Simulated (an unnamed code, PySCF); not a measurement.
Molecule: propan-2-one, C₃H₆O, net charge 0, singlet state. SMILES: CC(C)=O
Geometry from a B3LYP-D3(BJ)/def2-TZVP (unnamed code) optimisation:
```
C
O 1 1.2088
C 1 1.5128 2 121.80
H 3 1.0873 1 110.09 2 0.36
H 3 1.0930 4 109.79 1 -121.49
H 3 1.0930 4 109.75 5 -117.13
C 1 1.5128 2 121.80 3 180.00
H 7 1.0873 1 110.09 2 0.36
H 7 1.0930 8 109.79 1 -121.49
H 7 1.0930 8 109.75 9 -117.13
```
Charge 0, spin multiplicity 1.

Harmonic wavenumbers (cm⁻¹) at B3LYP/6-31G* (unnamed code, at its own minimum) and at B3LYP-D3(BJ)/def2-TZVP (PySCF, at the structure above). 6-31G* holds six Cartesian d functions. Modes are numbered in rising order, 24 in all, and paired by that order; shown are modes over 250 cm⁻¹ that lie over 6 % from every other mode at both levels, one of each degenerate set, at most eight drawn at random. The second level is harmonic too, so this factor is not the one that brings values to measured fundamentals.

```csv
mode,B3LYP/6-31G* (x),B3LYP-D3(BJ)/def2-TZVP (y)
3,377,382
4,487,491
5,532,537
6,786,787
11,1245,1237
```

### Question
Fit one scale factor, y = λ·x, by least squares, and use it for mode 18, which lies at 1823 cm⁻¹ at B3LYP/6-31G*.

### Answer
λ = Σxy/Σx² = 2827462/2830143 = 0.9991; the rows scatter about it by 5 cm⁻¹ (root mean square). Prediction for mode 18: 1821 cm⁻¹. It lies outside the range of the table, so the fit extrapolates. The wavenumber at B3LYP-D3(BJ)/def2-TZVP is 1791 cm⁻¹, so the fit misses by +30 cm⁻¹, against +32 cm⁻¹ without it. The fit is meant for this molecule alone.
